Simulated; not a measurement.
in.yaml

```yaml
crystal:
  periodic: [false, false, false]
  atoms:
    - {symbol: Ge, position_ang: [0.019402, 0.002985, 0.314070]}
    - {symbol: N, position_ang: [-0.042211, 0.011359, -1.514909]}
    - {symbol: H, position_ang: [0.651201, -1.287292, 0.804799]}
    - {symbol: H, position_ang: [0.734312, 1.189891, 0.823013]}
    - {symbol: H, position_ang: [-1.531212, -0.095467, 0.793915]}
    - {symbol: H, position_ang: [-0.263938, -0.893290, -2.017204]}
    - {symbol: H, position_ang: [-0.402013, 0.713190, -1.987144]}
basis:
  gaussian: {orbitals: def2-TZVPP}
magnetization: {spin_polarized: false}
correlation: {method: ccsdtq, electrons: all, diis_vectors: 12}
```

```sh
$ dft run in.yaml --threads 1 --pin off --events-out ev --progress --plain --max-ram 2393MiB
```

(1) How does this run end?

Results:

(1) Out of memory. The input was made wrong on purpose (too large for memory), so the run isn't a sound calculation of what was asked.
```
1900 factors; integrals over basis functions are off by at most 2.4e-7 eV
mean field evaluation 1: about -58032.1303 eV, gradient 3.5e1 eV
mean field evaluation 2: about -58032.1928 eV, gradient 3.5e1 eV
mean field evaluation 4: about -58034.7397 eV, gradient 2.5e0 eV
mean field evaluation 8: about -58034.7629 eV, gradient 1.7e-1 eV
mean field evaluation 16: about -58033.8599 eV, gradient 2.1e1 eV
mean field -58034.76298757 eV, -2132.7382024181 hartree, gradient 2.1e-6 eV, S^2 0.000000; 0 other end points of the search recorded, 0 dependent functions left out
reference -58034.76298757 eV, -2132.7382024181 hartree; 22, 22 occupied and 127, 127 virtual orbitals, 1900 factors
second order -17.88211214 eV of doubles, -0.00000000 eV of singles
Error: the tensor DIRECTION4 is too large, counted in double precision, for the memory of any host
refused for memory
```

The CCSDTQ/def2-TZVPP run behind this (7 atoms in its input) lasted 7 s of wall time on one thread of Arm Neoverse V1. The machine was shared, and the program was a development build.
